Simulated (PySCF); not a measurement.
Isomers of C3H5NO, one GFN2-xTB conformer each. Single-point energies are computed at PBE0/pcSseg-1 (PySCF, gas phase, no added dispersion term), electronic only.

Task: Rank them by PBE0/pcSseg-1 energy, lowest first (kJ/mol).
A. `[CH3:1][C@H:2]([OH:3])[C:4]#[N:5]` with C1–C2–O3–H -61°
B. `[CH2:1]=[CH:2][C:3]([NH2:4])=[O:5]` with C1–C2–C3–N4 180°, C2–C3–N4–H -1° and 180°
C. `[CH3:1][CH2:2][N:3]=[C:4]=[O:5]` with C1–C2–N3–C4 -27° (ethylisocyanate)
D. `[CH3:1]/[CH:2]=[N:3]\[CH:4]=[O:5]` with C2–N3–C4–O5 -85°

Result: C (0.0), B (20.1), D (84.0), A (84.1).

As drawn, the lowest has a C=O bond, cumulated double bonds and a C=N bond, which the highest lacks; the highest has a C≡N group and an O–H bond, which the lowest lacks. Neighbours about 10 kJ/mol apart or less (C/C=N\C=O and C[C@H](O)C#N) can change places with a better method, another conformer or zero-point energy. GFN2-xTB itself gives, in the same order: 0.0, 134.7, 130.3, 179.1. Both levels put the same isomer lowest; measured from each level's own lowest isomer, the values differ by up to 114.6 kJ/mol (C=CC(N)=O: 134.7 against 20.1).

Task: Which frontier levels, dipoles and rotational constants go with these structures?

Result: 
```csv
SMILES,"HOMO (eV, PBE0/pcSseg-1)",LUMO (eV),dipole (D),"A, B, C (MHz)"
CCN=C=O,-7.97,0.83,3.29,"16518, 2846, 2510"
C=CC(N)=O,-7.43,-1.02,3.66,"10835, 4265, 3060"
C/C=N\C=O,-7.32,-0.90,4.41,"13519, 3233, 2833"
C[C@H](O)C#N,-8.90,0.22,3.29,"8556, 4138, 3055"
```

Task: As an exercise, what shares would exp(−E/RT) give at 1000 K from these electronic energies alone (no entropy, no degeneracies)?

Result: RT = 8.314 kJ/mol: CCN=C=O 91.8 %, C=CC(N)=O 8.2 %, C/C=N\C=O under 0.1 %, C[C@H](O)C#N under 0.1 %.

Cost: 4 timed runs behind this (PBE0/pcSseg-1 NMR shielding; inputs of 10 atoms) needed 5.9 to 45 s of wall time each, on one thread of Intel Xeon at 2.5 GHz (where recorded). Some hosts were shared with other jobs, which can slow a run.
